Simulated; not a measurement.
Molecular dynamics of BH₄NO

input.yaml

```yaml
crystal:
  periodic: [false, false, false]
  atoms:
    - { symbol: B, position_ang: [0.013987, -0.045799, 0.036436] }
    - { symbol: "N", position_ang: [-0.026079, -0.044982, 1.442533] }
    - { symbol: H, position_ang: [-0.840859, -0.263257, 2.001748] }
    - { symbol: H, position_ang: [0.789088, 0.184552, 1.99285] }
    - { symbol: H, position_ang: [1.049691, 0.233417, -0.523648] }
    - { symbol: O, position_ang: [-1.052753, -0.346772, -0.760913] }
    - { symbol: H, position_ang: [-1.854476, -0.563859, -0.275506] }
basis:
  gaussian: { orbitals: def2-SVP }
hamiltonian:
  xc: pbe0
md:
  timestep: 0.5
  n_steps: 100
  ensemble: nvt_nose_hoover
  temperature: 500.0
  initial_velocities: maxwell_boltzmann
  seed: 952484
```

Run as:

```bash
$ dft run input.yaml --threads 1 --pin off --max-ram 2048MiB --backend cpu --events-out ev --progress --plain --runs-dir out
```

It starts from a relaxed structure.

Output, in part (one step line in 2, the closing report, with atoms numbered from 0):

```
md step     0: t =     0.00 fs  T =   500.0 K  F+E_penalty+E_count = -4272.79832199 eV  E_kin = 0.323150 eV  conserved = -4272.47517199 eV  (22 SCF iters)
md step     2: t =     1.00 fs  T =   439.0 K  F+E_penalty+E_count = -4272.75782339 eV  E_kin = 0.283705 eV  conserved = -4272.47411884 eV  (24 SCF iters)
md step     4: t =     2.00 fs  T =   337.2 K  F+E_penalty+E_count = -4272.69078838 eV  E_kin = 0.217953 eV  conserved = -4272.47284290 eV  (25 SCF iters)
md step     6: t =     3.00 fs  T =   306.8 K  F+E_penalty+E_count = -4272.67110845 eV  E_kin = 0.198263 eV  conserved = -4272.47287142 eV  (25 SCF iters)
md step     8: t =     4.00 fs  T =   346.7 K  F+E_penalty+E_count = -4272.69803922 eV  E_kin = 0.224049 eV  conserved = -4272.47405084 eV  (25 SCF iters)
md step    10: t =     5.00 fs  T =   354.0 K  F+E_penalty+E_count = -4272.70361055 eV  E_kin = 0.228793 eV  conserved = -4272.47493108 eV  (25 SCF iters)
md step    12: t =     6.00 fs  T =   261.9 K  F+E_penalty+E_count = -4272.64293366 eV  E_kin = 0.169281 eV  conserved = -4272.47382473 eV  (25 SCF iters)
md step    14: t =     7.00 fs  T =   168.1 K  F+E_penalty+E_count = -4272.58071330 eV  E_kin = 0.108663 eV  conserved = -4272.47227342 eV  (25 SCF iters)
md step    16: t =     8.00 fs  T =   191.7 K  F+E_penalty+E_count = -4272.59705013 eV  E_kin = 0.123925 eV  conserved = -4272.47340595 eV  (24 SCF iters)
md step    18: t =     9.00 fs  T =   247.0 K  F+E_penalty+E_count = -4272.63409586 eV  E_kin = 0.159665 eV  conserved = -4272.47480395 eV  (24 SCF iters)
md step    20: t =    10.00 fs  T =   216.2 K  F+E_penalty+E_count = -4272.61334945 eV  E_kin = 0.139741 eV  conserved = -4272.47409536 eV  (25 SCF iters)
md step    22: t =    11.00 fs  T =   146.7 K  F+E_penalty+E_count = -4272.56711963 eV  E_kin = 0.094794 eV  conserved = -4272.47291109 eV  (25 SCF iters)
md step    24: t =    12.00 fs  T =   139.3 K  F+E_penalty+E_count = -4272.56213530 eV  E_kin = 0.090017 eV  conserved = -4272.47279274 eV  (25 SCF iters)
md step    26: t =    13.00 fs  T =   206.1 K  F+E_penalty+E_count = -4272.60619256 eV  E_kin = 0.133232 eV  conserved = -4272.47376041 eV  (25 SCF iters)
md step    28: t =    14.00 fs  T =   261.5 K  F+E_penalty+E_count = -4272.64283872 eV  E_kin = 0.169022 eV  conserved = -4272.47481103 eV  (24 SCF iters)
md step    30: t =    15.00 fs  T =   222.4 K  F+E_penalty+E_count = -4272.61676852 eV  E_kin = 0.143720 eV  conserved = -4272.47426064 eV  (24 SCF iters)
md step    32: t =    16.00 fs  T =   145.2 K  F+E_penalty+E_count = -4272.56506569 eV  E_kin = 0.093856 eV  conserved = -4272.47259452 eV  (25 SCF iters)
md step    34: t =    17.00 fs  T =   161.1 K  F+E_penalty+E_count = -4272.57570605 eV  E_kin = 0.104129 eV  conserved = -4272.47311492 eV  (25 SCF iters)
md step    36: t =    18.00 fs  T =   230.6 K  F+E_penalty+E_count = -4272.62198397 eV  E_kin = 0.149038 eV  conserved = -4272.47470704 eV  (23 SCF iters)
md step    38: t =    19.00 fs  T =   223.2 K  F+E_penalty+E_count = -4272.61665141 eV  E_kin = 0.144268 eV  conserved = -4272.47442626 eV  (23 SCF iters)
md step    40: t =    20.00 fs  T =   149.2 K  F+E_penalty+E_count = -4272.56738157 eV  E_kin = 0.096437 eV  conserved = -4272.47322672 eV  (24 SCF iters)
md step    42: t =    21.00 fs  T =   109.2 K  F+E_penalty+E_count = -4272.54081842 eV  E_kin = 0.070561 eV  conserved = -4272.47271072 eV  (24 SCF iters)
md step    44: t =    22.00 fs  T =   150.7 K  F+E_penalty+E_count = -4272.56804187 eV  E_kin = 0.097368 eV  conserved = -4272.47331227 eV  (25 SCF iters)
md step    46: t =    23.00 fs  T =   219.3 K  F+E_penalty+E_count = -4272.61330738 eV  E_kin = 0.141736 eV  conserved = -4272.47450322 eV  (24 SCF iters)
md step    48: t =    24.00 fs  T =   217.2 K  F+E_penalty+E_count = -4272.61162969 eV  E_kin = 0.140382 eV  conserved = -4272.47454948 eV  (24 SCF iters)
md step    50: t =    25.00 fs  T =   152.9 K  F+E_penalty+E_count = -4272.56802036 eV  E_kin = 0.098802 eV  conserved = -4272.47283865 eV  (24 SCF iters)
md step    52: t =    26.00 fs  T =   163.3 K  F+E_penalty+E_count = -4272.57426175 eV  E_kin = 0.105514 eV  conserved = -4272.47264118 eV  (25 SCF iters)
md step    54: t =    27.00 fs  T =   263.4 K  F+E_penalty+E_count = -4272.64035150 eV  E_kin = 0.170259 eV  conserved = -4272.47438990 eV  (23 SCF iters)
md step    56: t =    28.00 fs  T =   315.0 K  F+E_penalty+E_count = -4272.67338386 eV  E_kin = 0.203588 eV  conserved = -4272.47467707 eV  (23 SCF iters)
md step    58: t =    29.00 fs  T =   281.8 K  F+E_penalty+E_count = -4272.65017693 eV  E_kin = 0.182129 eV  conserved = -4272.47354103 eV  (23 SCF iters)
md step    60: t =    30.00 fs  T =   255.9 K  F+E_penalty+E_count = -4272.63205245 eV  E_kin = 0.165368 eV  conserved = -4272.47273136 eV  (25 SCF iters)
md step    62: t =    31.00 fs  T =   309.5 K  F+E_penalty+E_count = -4272.66652044 eV  E_kin = 0.200039 eV  conserved = -4272.47312736 eV  (25 SCF iters)
md step    64: t =    32.00 fs  T =   406.4 K  F+E_penalty+E_count = -4272.72963084 eV  E_kin = 0.262637 eV  conserved = -4272.47443355 eV  (24 SCF iters)
md step    66: t =    33.00 fs  T =   435.0 K  F+E_penalty+E_count = -4272.74762578 eV  E_kin = 0.281126 eV  conserved = -4272.47489964 eV  (25 SCF iters)
md step    68: t =    34.00 fs  T =   365.8 K  F+E_penalty+E_count = -4272.70037338 eV  E_kin = 0.236419 eV  conserved = -4272.47327041 eV  (22 SCF iters)
md step    70: t =    35.00 fs  T =   330.4 K  F+E_penalty+E_count = -4272.67587942 eV  E_kin = 0.213531 eV  conserved = -4272.47245330 eV  (24 SCF iters)
md step    72: t =    36.00 fs  T =   390.5 K  F+E_penalty+E_count = -4272.71552984 eV  E_kin = 0.252357 eV  conserved = -4272.47412082 eV  (24 SCF iters)
md step    74: t =    37.00 fs  T =   417.4 K  F+E_penalty+E_count = -4272.73271723 eV  E_kin = 0.269792 eV  conserved = -4272.47485596 eV  (24 SCF iters)
md step    76: t =    38.00 fs  T =   342.2 K  F+E_penalty+E_count = -4272.68204689 eV  E_kin = 0.221155 eV  conserved = -4272.47375624 eV  (24 SCF iters)
md step    78: t =    39.00 fs  T =   252.2 K  F+E_penalty+E_count = -4272.62204451 eV  E_kin = 0.162995 eV  conserved = -4272.47264208 eV  (24 SCF iters)
md step    80: t =    40.00 fs  T =   246.6 K  F+E_penalty+E_count = -4272.61794514 eV  E_kin = 0.159385 eV  conserved = -4272.47277057 eV  (24 SCF iters)
md step    82: t =    41.00 fs  T =   313.8 K  F+E_penalty+E_count = -4272.66197607 eV  E_kin = 0.202835 eV  conserved = -4272.47408161 eV  (24 SCF iters)
md step    84: t =    42.00 fs  T =   340.1 K  F+E_penalty+E_count = -4272.67895140 eV  E_kin = 0.219822 eV  conserved = -4272.47496194 eV  (24 SCF iters)
md step    86: t =    43.00 fs  T =   260.8 K  F+E_penalty+E_count = -4272.62548075 eV  E_kin = 0.168561 eV  conserved = -4272.47358587 eV  (23 SCF iters)
md step    88: t =    44.00 fs  T =   192.7 K  F+E_penalty+E_count = -4272.57940780 eV  E_kin = 0.124526 eV  conserved = -4272.47216516 eV  (25 SCF iters)
md step    90: t =    45.00 fs  T =   244.4 K  F+E_penalty+E_count = -4272.61369732 eV  E_kin = 0.157937 eV  conserved = -4272.47365737 eV  (25 SCF iters)
md step    92: t =    46.00 fs  T =   302.3 K  F+E_penalty+E_count = -4272.65163799 eV  E_kin = 0.195407 eV  conserved = -4272.47495367 eV  (25 SCF iters)
md step    94: t =    47.00 fs  T =   252.8 K  F+E_penalty+E_count = -4272.61784238 eV  E_kin = 0.163387 eV  conserved = -4272.47403761 eV  (23 SCF iters)
md step    96: t =    48.00 fs  T =   161.8 K  F+E_penalty+E_count = -4272.55702381 eV  E_kin = 0.104549 eV  conserved = -4272.47269527 eV  (25 SCF iters)
md step    98: t =    49.00 fs  T =   145.4 K  F+E_penalty+E_count = -4272.54585145 eV  E_kin = 0.093979 eV  conserved = -4272.47256255 eV  (25 SCF iters)
md step   100: t =    50.00 fs  T =   216.0 K  F+E_penalty+E_count = -4272.59212665 eV  E_kin = 0.139602 eV  conserved = -4272.47380224 eV  (23 SCF iters)
Total energy: -4272.59214777 eV, -157.0148653637 hartree
Atom 0 at     0.041923    -0.048713     0.035105 Å, force     0.063098     0.169875    -1.516920 eV/Å
Atom 1 at    -0.033360    -0.078557     1.405437 Å, force    -0.444315     0.646660     2.774097 eV/Å
Atom 2 at    -0.918687    -0.311386     1.904229 Å, force     1.065847     0.330262    -0.463098 eV/Å
Atom 3 at     0.592335     0.531195     1.959752 Å, force    -0.480732    -0.872411    -0.363088 eV/Å
Atom 4 at     1.085570     0.289826    -0.484587 Å, force    -0.144280    -0.099771    -0.142216 eV/Å
Atom 5 at    -1.052702    -0.351577    -0.731348 Å, force    -0.275187     0.067165     0.374978 eV/Å
Atom 6 at    -1.814999    -0.344727    -0.123456 Å, force     0.215567    -0.241780    -0.663754 eV/Å
Dipole moment:    -0.259841     0.124104     0.601461 e Å
```

All steps were run. The conserved energy stayed within 0.43 meV per atom of its start (net change 0.2 meV per atom), so the integration is sound. The mean temperature of the second half is 43 % below the set value. A run of 0.05 ps of so small a system gives no equilibrium averages.

The same pairs are bonded in the first frame and the last. Pairs count as bonded within 1.25 times the sum of covalent radii (0.12 Å more for H–H).

Last frame:

```xyz
7
Properties=species:S:1:pos:R:3
B 0.042 -0.049 0.035
N -0.033 -0.079 1.405
H -0.919 -0.311 1.904
H 0.592 0.531 1.960
H 1.086 0.290 -0.485
O -1.053 -0.352 -0.731
H -1.815 -0.345 -0.123
```

Time of the run: 2.2 min on 1 thread of Arm Neoverse V1 (shared host), peak memory 0.1 GiB.
